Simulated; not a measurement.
Input for the program: R-PBE0/def2-TZVPPD on CH3F (SMILES CF) with ghost functions, monomers drawn apart or pushed together. Files ending in .json are basis or fitting sets from the Basis Set Exchange.

Input:
```yaml
crystal:
  periodic: [false, false, false]
  atoms:
    - {symbol: C, position_ang: [-0.23193803, 0.52333371, 0.46189493]}
    - {symbol: F, position_ang: [1.06119503, 0.13771344, 0.82245860]}
    - {symbol: H, position_ang: [-0.80462488, 0.70245050, 1.37047248]}
    - {symbol: H, position_ang: [-0.16614723, 1.43274568, -0.13618579]}
    - {symbol: H, position_ang: [-0.68070591, -0.28023883, -0.12286077]}
basis:
  gaussian:
    orbitals: def2-TZVPPD.json
    ghost_atoms:
      - {symbol: C, position_ang: [0.29692265, 0.41822883, 6.08415936]}
      - {symbol: F, position_ang: [-0.99678318, 0.80188018, 5.72354904]}
      - {symbol: H, position_ang: [0.23226182, -0.48914739, 6.68552362]}
      - {symbol: H, position_ang: [0.86878950, 0.23629810, 5.17560042]}
      - {symbol: H, position_ang: [0.74584425, 1.22412572, 6.66566519]}
hamiltonian:
  xc: {name: PBE0}
scf: {lower_state_search: off}
```

Program output:

```
WARN dft: RAYON_NUM_THREADS=2 ignored (pool sized by the plan → 2); use --threads N
Functional definition: PBE0
these checks for a lower state are left out or cut short: stability, starts, cluster_reference, orbital_swaps, neighbouring_geometries, increment
integrals: 0.12 GiB planned
1052 factors; their error is unknown
mean field: 1.12 GiB planned
mean field evaluation 1: about -3798.2538 eV, gradient 3.1e1 eV
mean field evaluation 2: about -3798.3239 eV, gradient 3.1e1 eV
mean field evaluation 4: about -3800.2355 eV, gradient 1.7e0 eV
mean field evaluation 8: about -3800.2400 eV, gradient 1.1e-2 eV
mean field evaluation 16: about -3800.2369 eV, gradient 2.5e-6 eV
mean field -3800.23688440 eV, -139.6561296086 hartree, gradient 2.5e-6 eV, S^2 0.000000; 0 other end points of the search recorded, 0 dependent functions left out
reference -3800.23691328 eV, -139.6561306700 hartree; 9, 9 occupied and 247, 247 virtual orbitals, 1052 factors
Total energy: -3800.23691328 eV, -139.6561306700 hartree
Checks for a lower state left out: stability, starts, cluster_reference, orbital_swaps, neighbouring_geometries, increment
```

The run converged.

Cost: around 4 core-seconds (rough).
